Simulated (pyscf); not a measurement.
## Concerted two-bond exchange: H₃C–GaH–CH₃ (SMILES [CH3][GaH][CH3]) → H₃C–CH₂–GaH₂ (SMILES C[CH2][GaH2])

Gas phase, singlet surface, charge 0. Bonds broken: C1–Ga2, C3–H8. Bonds formed: C1–C3, Ga2–H8. Optimised with ωB97X-D3(BJ)/def2-SVP in PySCF. MP2 and CC: frozen core, UHF for open shells. ΔMP2 is the change of the MP2 total energy from the triple- to the quadruple-zeta basis.

Transition state (Å):

```xyz
10

C     -1.5503     0.6374    -0.0843
Ga     0.3546    -0.0498    -0.2397
C     -0.0261    -1.4318    -1.6331
H     -1.8487     1.2270    -0.9635
H     -2.2794    -0.1681     0.0868
H     -1.5494     1.2986     0.7968
H      1.4959     0.9492    -0.6519
H      0.6150    -1.1217     0.9245
H      0.3768    -1.5964    -2.6496
H     -0.8096    -2.1786    -1.4130
```

One imaginary mode, 407i cm⁻¹; descent along it reached the two sides named.

```
bond    change  reactant side (Å)  saddle  product side
------  ------  -----------------  ------  ------------
C1–Ga2  breaks              1.970   2.031           2.9
C3–H8   breaks              1.105     2.7           3.1
C1–C3    forms                3.4     3.0         1.538
Ga2–H8   forms              2.553   1.604         1.572
```

Electronic energies relative to the reactant's lowest minimum found (kcal/mol):

| level | barrier | reaction energy | reverse barrier |
|---|---|---|---|
| ωB97X-D3(BJ)/def2-TZVP | 91.8 | +11.4 | 80.3 |
| PBE/def2-TZVP | 84.1 | +11.4 | 72.7 |
| r²SCAN/def2-TZVP | 85.2 | +11.8 | 73.4 |
| B3LYP-D3(BJ)/def2-TZVP | 85.4 | +10.9 | 74.5 |
| PBE0-D3(BJ)/def2-TZVP | 90.2 | +11.0 | 79.3 |
| M06-2X/def2-TZVP | 92.9 | +12.6 | 80.3 |
| ωB97M-D3(BJ)/def2-TZVP | 90.8 | +10.9 | 79.9 |
| HF/def2-TZVP | 86.9 | +9.8 | 77.1 |
| MP2/def2-QZVPP | 98.6 | +12.8 | 85.8 |
| CCSD/def2-TZVPP | 90.3 | +11.8 | 78.5 |
| CCSD(T)/def2-TZVPP | 88.8 | +12.0 | 76.8 |
| CCSD(T)/def2-TZVPP + ΔMP2(QZVPP) | 89.0 | +12.0 | 77.0 |

With CCSD(T)/def2-TZVPP + ΔMP2(QZVPP) energies and thermal terms (ideal gas, 1 atm, RRHO with modes under 100 cm⁻¹ raised to 100, one conformer, R ln 2 for chiral ones without a mode under 150 cm⁻¹; H₃C–GaH–CH₃ counted with symmetry number 1, though its minimum has 2), in kcal/mol:

```tsv
T (K)	ΔH‡	ΔG‡	ΔH	ΔG
298	84.8	85.5	+11.5	+12.3
600	84.8	86.3	+11.1	+13.2
900	84.8	87.0	+11.0	+14.3
1200	84.6	87.8	+11.1	+15.4
```

The same reactants have a lower exit, to CH₃• + [H₃C–GaH]• (no saddle counted: cutting one bond costs +79.0 kcal/mol at ωB97M-D3(BJ)/def2-TZVP, against +90.8 kcal/mol here). One saddle was located; it need not be the lowest between these sides. The CCSD(T) − MP2 part came from the unnamed code, without density fitting, on the same reference. The largest closed-shell T1 diagnostic is 0.033, which may signal static correlation. The frozen core leaves the outer d or s,p core shells of the metals and heavy elements correlated in the MP2 and CC values, and def2-TZVPP describes them poorly, which can shift differences by a few kcal/mol. Elements up to Kr have no core potential and no relativistic terms here.
